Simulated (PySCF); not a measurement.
# Continuum solvent and chemical shifts

Geometry:
| atom | x (Å) | y (Å) | z (Å) |
| --- | --- | --- | --- |
| O1 | 2.335 | 0.514 | 0.053 |
| C2 | 1.160 | 0.265 | 0.040 |
| C3 | 0.004 | 1.221 | 0.074 |
| C4 | -1.135 | 0.521 | 0.043 |
| C5 | -0.803 | -0.941 | -0.013 |
| O6 | -1.557 | -1.876 | -0.052 |
| N7 | 0.585 | -0.999 | -0.011 |
| H8 | 0.151 | 2.299 | 0.117 |
| H9 | -2.165 | 0.876 | 0.054 |
| H10 | 1.116 | -1.861 | -0.043 |

GIAO PBE0/pcSseg-1 in PySCF on one PBE0-D3(BJ)/def2-SVP conformer, non-relativistic, equivalent nuclei averaged. Solvents enter as an IEF-PCM continuum (chloroform with ε = 4.7, dimethylsulfoxide with ε = 46.8) around the gas-phase geometry. Shifts are referred to TMS computed in the same medium.

Gas phase, δ in ppm: C2/C5 172.0, C3/C4 141.8, H8/H9 6.57, H10 5.92. Dipole moment 1.56 D.

Question: How does each δ change in the continuum?

Answer: 
| atoms | environment | Δδ, chloroform | Δδ, dimethylsulfoxide |
| --- | --- | --- | --- |
| C2/C5 | amide carbonyl carbon | +3.5 | +4.8 |
| C3/C4 | β carbon of a C=C–C=O unit | +1.9 | +2.6 |
| H8/H9 | hydrogen on a β carbon of a C=C–C=O unit | +0.23 | +0.31 |
| H10 | hydrogen on an amide-type nitrogen | +0.49 | +0.65 |

Changes are relative to the gas phase. The dipole moment becomes 1.83 D in chloroform, 1.92 D in dimethylsulfoxide.

Question: Which nuclei move most (in ppm), and what does the model miss?

Answer: C2/C5 (amide carbonyl carbon, +4.8 ppm) in dimethylsulfoxide. A continuum only polarises the solute; specific hydrogen bonds, the anisotropy of aromatic solvents and changes of geometry or conformer are outside it.

Time and hardware: 3 timed runs behind this (PBE0/pcSseg-1 NMR shielding; inputs of 10 atoms) took 8.9 to 10 s of wall time each, on one thread (processor not recorded).
